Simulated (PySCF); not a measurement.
# [Si2PH6]− (SMILES [SiH3][P-][SiH3]), step by step, part 2 of 4

PySCF 2.14.0.

## 3. Vibrational wavenumbers at HF-D3(BJ)/def2-SVP (run 2)

Input file calc.py:

```python
# [SiH3][P-][SiH3]
from pyscf import gto, symm
from pyscf.hessian import thermo

mol = gto.M(
    atom='''
Si  -1.173905   0.970379  -0.661888
P    0.879648   0.265990  -0.446651
Si   0.366955  -1.214390   1.071627
H   -2.203097  -0.024999  -1.120914
H   -1.262887   2.065841  -1.682158
H   -1.833743   1.563058   0.552222
H    1.582964  -1.969054   1.519635
H   -0.599439  -2.298814   0.683255
H   -0.230082  -0.710761   2.356394
''',
    charge=-1,
    spin=0,
    verbose=3,
    max_memory=1860,
    basis='def2-svp',
)

mf = mol.RHF()
mf.disp = 'd3bj'
mf.kernel()

e_final = mf.e_tot
print('Final energy', e_final)
hess = mf.Hessian().kernel()
modes = thermo.harmonic_analysis(mol, hess)
thermo.dump_normal_mode(mol, modes)
symm.geom.TOLERANCE = 1e-3  # for the symmetry number
th = thermo.thermo(mf, modes['freq_au'], 800, 101325)
thermo.dump_thermo(mol, th)
```

Run with:

```sh
$ OMP_NUM_THREADS=1 python calc.py
```

The log of the run:

```text
converged SCF energy = -921.890535925658
Final energy -921.890535925658

WARN: DFTD3 does not support analytical Hessian, using finite difference

WARN: Mole.unit (angstrom) is changed to Bohr

Mode                                 0                   1                   2
Irrep
Freq [cm^-1]                       95.0168             97.6899            142.7550
Reduced mass [au]                   1.0342              1.0905              4.0668
Force const [Dyne/A]                0.0055              0.0061              0.0488
Char temp [K]                     136.7080            140.5540            205.3926
Normal mode                   x     y     z       x     y     z       x     y     z
       0  Si                 0.00  0.01  0.02    0.00  0.01  0.01    0.02 -0.08  0.07
       1   P                 0.00  0.00  0.00   -0.01 -0.03 -0.03    0.06  0.02 -0.03
       2  Si                -0.00 -0.01 -0.02    0.00  0.01  0.01   -0.08  0.06 -0.04
       3   H                -0.07 -0.08  0.40    0.02  0.16 -0.34    0.06 -0.14  0.12
       4   H                -0.06 -0.26 -0.27    0.07  0.29  0.30   -0.13 -0.07  0.09
       5   H                 0.14  0.38 -0.09   -0.06 -0.34  0.15    0.06 -0.14  0.12
       6   H                 0.06  0.26  0.27    0.07  0.29  0.31   -0.16 -0.02  0.06
       7   H                 0.30 -0.24 -0.14    0.29 -0.23 -0.03   -0.13  0.13 -0.09
       8   H                -0.37 -0.05 -0.17   -0.33  0.05 -0.16   -0.13  0.12 -0.09
Mode                                 3                   4                   5
Irrep
Freq [cm^-1]                      508.4377            537.7760            613.1751
Reduced mass [au]                   6.8201             10.9859              1.1599
Force const [Dyne/A]                1.0388              1.8719              0.2569
Char temp [K]                     731.5286            773.7400            882.2225
Normal mode                   x     y     z       x     y     z       x     y     z
       0  Si                 0.08 -0.04  0.02   -0.09  0.02 -0.00   -0.01 -0.03  0.03
       1   P                -0.10 -0.03  0.05    0.06 -0.09  0.07   -0.02  0.02 -0.02
       2  Si                 0.01  0.07 -0.06    0.03  0.06 -0.06    0.04 -0.01  0.00
       3   H                 0.04  0.02 -0.03   -0.09  0.06 -0.05   -0.13  0.19 -0.16
       4   H                 0.22 -0.05 -0.00    0.02  0.01 -0.02    0.51 -0.06 -0.06
       5   H                 0.04  0.02 -0.03   -0.09  0.07 -0.03   -0.13  0.20 -0.15
       6   H                 0.09  0.14 -0.15   -0.03  0.00  0.00   -0.26 -0.30  0.34
       7   H                 0.05  0.01 -0.02   -0.01  0.09 -0.07   -0.14  0.19 -0.15
       8   H                 0.05  0.01 -0.02   -0.02  0.08 -0.09   -0.14  0.19 -0.15
Mode                                 6                   7                   8
Irrep
Freq [cm^-1]                      644.3672            659.3930            708.1064
Reduced mass [au]                   1.1083              1.1783              1.3082
Force const [Dyne/A]                0.2711              0.3018              0.3865
Char temp [K]                     927.1009            948.7197           1018.8074
Normal mode                   x     y     z       x     y     z       x     y     z
       0  Si                 0.01  0.03  0.03    0.01  0.03  0.03   -0.02 -0.03  0.03
       1   P                -0.00 -0.00  0.00   -0.01 -0.03 -0.03    0.05  0.01 -0.02
       2  Si                -0.01 -0.03 -0.03    0.01  0.03  0.03   -0.05  0.01  0.00
       3   H                 0.36 -0.28 -0.09    0.35 -0.27 -0.10   -0.16  0.20 -0.16
       4   H                -0.02 -0.10 -0.10   -0.02 -0.08 -0.08    0.44 -0.05 -0.05
       5   H                -0.42  0.01 -0.19   -0.41 -0.01 -0.18   -0.16  0.20 -0.15
       6   H                 0.02  0.10  0.10   -0.02 -0.08 -0.08    0.22  0.25 -0.29
       7   H                -0.05 -0.15  0.43    0.06  0.14 -0.43    0.13 -0.21  0.17
       8   H                 0.12  0.42 -0.15   -0.13 -0.41  0.14    0.13 -0.21  0.17
Mode                                 9                  10                  11
Irrep
Freq [cm^-1]                     1017.3781           1019.0511           1024.6212
Reduced mass [au]                   1.0822              1.0396              1.0419
Force const [Dyne/A]                0.6600              0.6361              0.6445
Char temp [K]                    1463.7806           1466.1876           1474.2018
Normal mode                   x     y     z       x     y     z       x     y     z
       0  Si                -0.03  0.02 -0.01   -0.00 -0.02 -0.02   -0.00 -0.02 -0.02
       1   P                -0.00  0.00 -0.00   -0.00 -0.00 -0.00   -0.00 -0.00  0.00
       2  Si                -0.00  0.03 -0.02   -0.00 -0.02 -0.02    0.00  0.02  0.02
       3   H                 0.23 -0.27  0.12    0.06 -0.18  0.24    0.07 -0.18  0.25
       4   H                 0.41 -0.03 -0.07    0.09  0.37  0.39    0.08  0.36  0.38
       5   H                 0.25 -0.19  0.22   -0.04  0.26 -0.15   -0.05  0.27 -0.16
       6   H                -0.23 -0.23  0.26    0.08  0.37  0.39   -0.08 -0.36 -0.38
       7   H                 0.13 -0.23  0.27   -0.21  0.21 -0.06    0.22 -0.22  0.07
       8   H                 0.11 -0.31  0.18    0.23 -0.13  0.15   -0.24  0.13 -0.16
Mode                                12                  13                  14
Irrep
Freq [cm^-1]                     1045.2628           1054.3203           1087.6896
Reduced mass [au]                   1.0628              1.0367              1.0661
Force const [Dyne/A]                0.6842              0.6790              0.7431
Char temp [K]                    1503.9005           1516.9321           1564.9432
Normal mode                   x     y     z       x     y     z       x     y     z
       0  Si                 0.02 -0.02  0.01   -0.01 -0.01  0.01    0.03 -0.00 -0.01
       1   P                -0.00 -0.00  0.00   -0.00  0.00 -0.00   -0.00 -0.00  0.00
       2  Si                -0.01  0.02 -0.02    0.02  0.00 -0.01    0.02  0.02 -0.02
       3   H                -0.04  0.19 -0.31    0.26 -0.06 -0.41   -0.32  0.20  0.29
       4   H                -0.44  0.03  0.07   -0.12  0.01  0.02   -0.14  0.01  0.02
       5   H                -0.01  0.32 -0.17    0.35  0.34  0.01   -0.41 -0.20 -0.13
       6   H                -0.26 -0.24  0.28    0.07  0.06 -0.08   -0.08 -0.07  0.09
       7   H                 0.27 -0.25  0.04   -0.31  0.14  0.35   -0.19  0.02  0.43
       8   H                 0.30 -0.12  0.18   -0.40 -0.26 -0.07   -0.28 -0.38  0.01
Mode                                15                  16                  17
Irrep
Freq [cm^-1]                     2143.6921           2158.5407           2171.9460
Reduced mass [au]                   1.0472              1.0474              1.0425
Force const [Dyne/A]                2.8354              2.8754              2.8974
Char temp [K]                    3084.2956           3105.6595           3124.9467
Normal mode                   x     y     z       x     y     z       x     y     z
       0  Si                -0.00 -0.02 -0.02    0.00  0.02  0.02   -0.01 -0.01  0.02
       1   P                -0.00  0.00  0.00    0.00  0.00  0.00   -0.00  0.00 -0.00
       2  Si                 0.00  0.02  0.02    0.00  0.02  0.02    0.02 -0.00 -0.00
       3   H                 0.33  0.33  0.14   -0.33 -0.33 -0.14    0.27  0.29  0.15
       4   H                -0.00 -0.01 -0.01    0.00  0.01  0.01   -0.03  0.25 -0.23
       5   H                -0.21  0.18  0.40    0.21 -0.18 -0.40    0.17 -0.18 -0.35
       6   H                 0.00  0.01  0.01    0.00  0.01  0.01   -0.27  0.18 -0.11
       7   H                -0.32 -0.34 -0.13   -0.32 -0.34 -0.13   -0.26 -0.31 -0.13
       8   H                 0.20 -0.17 -0.41    0.20 -0.17 -0.41   -0.15  0.16  0.36
Mode                                18                  19                  20
Irrep
Freq [cm^-1]                     2186.4889           2210.7321           2227.6979
Reduced mass [au]                   1.0459              1.0263              1.0253
Force const [Dyne/A]                2.9460              2.9552              2.9979
Char temp [K]                    3145.8707           3180.7512           3205.1613
Normal mode                   x     y     z       x     y     z       x     y     z
       0  Si                 0.01  0.01 -0.02   -0.01  0.01 -0.01    0.01 -0.01  0.01
       1   P                 0.00  0.00 -0.00   -0.00  0.00 -0.00    0.00  0.00 -0.00
       2  Si                 0.03 -0.00 -0.00   -0.01  0.01 -0.01   -0.00  0.01 -0.01
       3   H                -0.24 -0.24 -0.13    0.16  0.18  0.07   -0.22 -0.23 -0.10
       4   H                 0.03 -0.33  0.31    0.02 -0.44  0.41   -0.02  0.38 -0.36
       5   H                -0.15  0.16  0.30    0.09 -0.09 -0.21   -0.13  0.12  0.27
       6   H                -0.37  0.23 -0.14    0.50 -0.29  0.17    0.43 -0.26  0.15
       7   H                -0.22 -0.27 -0.10   -0.16 -0.17 -0.08   -0.21 -0.23 -0.10
       8   H                -0.13  0.13  0.32   -0.10  0.10  0.20   -0.13  0.12  0.27
temperature 800.0000 [K]
pressure 101325.00 [Pa]
Rotational constants [GHz] 8.66885 2.86160 2.25714
Symmetry number 2
Zero-point energy (ZPE) 0.05320 [Eh]   139688.765 [J/mol]
                           tot       elec      trans        rot        vib
Entropy [J/mol/K]       445.387      0.000    185.817    115.975    143.595
Cv [J/mol/K]            148.224      0.000     12.472     12.472    123.281
Cp [J/mol/K]            156.539      0.000     20.786     12.472    123.281
Internal energy [J/mol]                      9977.352   9977.352 196382.409
Internal energy [Eh]   -921.80814  -921.89054
Enthalpy [J/mol]                            16628.920   9977.352 196382.409
Enthalpy [Eh]          -921.80560
Gibbs free energy [J/mol]                  -132024.623 -82802.682  81506.737
Gibbs free energy [Eh] -921.94132
```

Run time: 2.4 min. Hardware: 1 thread of Intel Xeon at 2.50GHz (Skylake/Cascade Lake), shared host; peak memory 0.18 GiB.

(Continued in part 3 of 4.)
